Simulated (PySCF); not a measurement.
Atomic charges by several schemes

Species: C3H7N.
Z-matrix (Å and degrees, PBE0-D3(BJ)/def2-SVP geometry), rows numbered from 1:
```
C 
C   1  1.5249
C   2  1.5014  1  112.56
N   3  1.2668  2  128.34  1   122.31
H   1  1.1015  2  111.21  3    56.78
H   1  1.1001  2  111.21  3   176.64
H   1  1.1007  2  111.18  3   -63.03
H   2  1.1034  1  110.87  3   122.74
H   2  1.1052  1  109.26  3  -119.93
H   3  1.1069  2  114.81  1   -57.18
H   4  1.0282  3  109.84  2     0.30
```

Density: PBE0/pcSseg-1 (PySCF); schemes: Mulliken, IAO, Hirshfeld and ESP-fitted. Geometry: PBE0-D3(BJ)/def2-SVP, one conformer, isolated molecule.

Q: Atoms with like bonding are taken together and averaged. Which atoms carry the lowest charge in the Mulliken, IAO, Hirshfeld and ESP-fitted schemes?

A: All schemes agree: Mulliken N4 (-0.338); IAO N4 (-0.426); Hirshfeld N4 (-0.240); ESP-fitted N4 (-0.711).

Q: Do the Mulliken, IAO, Hirshfeld and ESP-fitted schemes agree on where the charge is highest?

A: All schemes agree: Mulliken H11 (+0.154); IAO H11 (+0.232); Hirshfeld H11 (+0.100); ESP-fitted H11 (+0.351).

Q: For which atoms does the sign change between the 4 schemes (beyond +0.03 e in one, beyond −0.03 e in another)?

A: C2. Atomic charges aren't observables, and each scheme defines them in its own way.

Q: Give the atomic charges in each scheme.

A: In e; atoms taken as equivalent share a row and are averaged (×n: the atom named and its like, n in all):

```tsv
atom	environment	Mulliken	IAO	Hirshfeld	ESP-fitted
C1	methyl carbon	-0.301	-0.408	-0.110	-0.258
C2	chain CH2 carbon	-0.270	-0.286	-0.067	+0.119
C3	imine carbon	+0.009	+0.050	+0.054	+0.245
N4	imine nitrogen	-0.338	-0.426	-0.240	-0.711
H5/H6/H7	methyl hydrogen	+0.124	+0.142	+0.043	+0.070
H8/H9	methylene hydrogen	+0.131	+0.141	+0.045	-0.007
H10	hydrogen on a C=N carbon	+0.115	+0.131	+0.044	+0.058
H11	N–H hydrogen	+0.154	+0.232	+0.100	+0.351
```

Mean size of the charges over all atoms: IAO 0.204 e, ESP-fitted 0.179 e, Mulliken 0.165 e, Hirshfeld 0.076 e. Each set sums to the total charge, 0, to within 0.001 e. The IAO scheme counts the electrons in orthogonalised intrinsic atomic orbitals, a minimal basis polarised so that it spans the occupied orbitals exactly. The Hirshfeld scheme divides the density at each point in proportion to the densities of the neutral, spherically averaged free atoms.

Q: How many electrons does the Hirshfeld scheme count on N4?

A: Z − q = 7 − (-0.240) = 7.240.

Q: How closely do the schemes follow one another over all atoms?

A: Correlation coefficient and root-mean-square difference: Mulliken with IAO 0.99, 0.051 e; IAO with Hirshfeld 0.94, 0.149 e; Mulliken with Hirshfeld 0.92, 0.109 e; Hirshfeld with ESP-fitted 0.90, 0.187 e; IAO with ESP-fitted 0.73, 0.187 e; Mulliken with ESP-fitted 0.67, 0.199 e.

Q: Sum the charges by element, for elements with more than one atom.

A: 
```csv
element,atoms,Mulliken,IAO,Hirshfeld,ESP-fitted
C,3,-0.562,-0.644,-0.123,+0.107
H,7,+0.900,+1.070,+0.363,+0.605
```

The PBE0/pcSseg-1 NMR shielding run behind this (11 atoms in its input) needed 7.3 s of wall time on one thread of Intel Xeon Platinum 8488C, with a peak memory of 0.5 GiB. The host was shared with other jobs, which can slow a run.
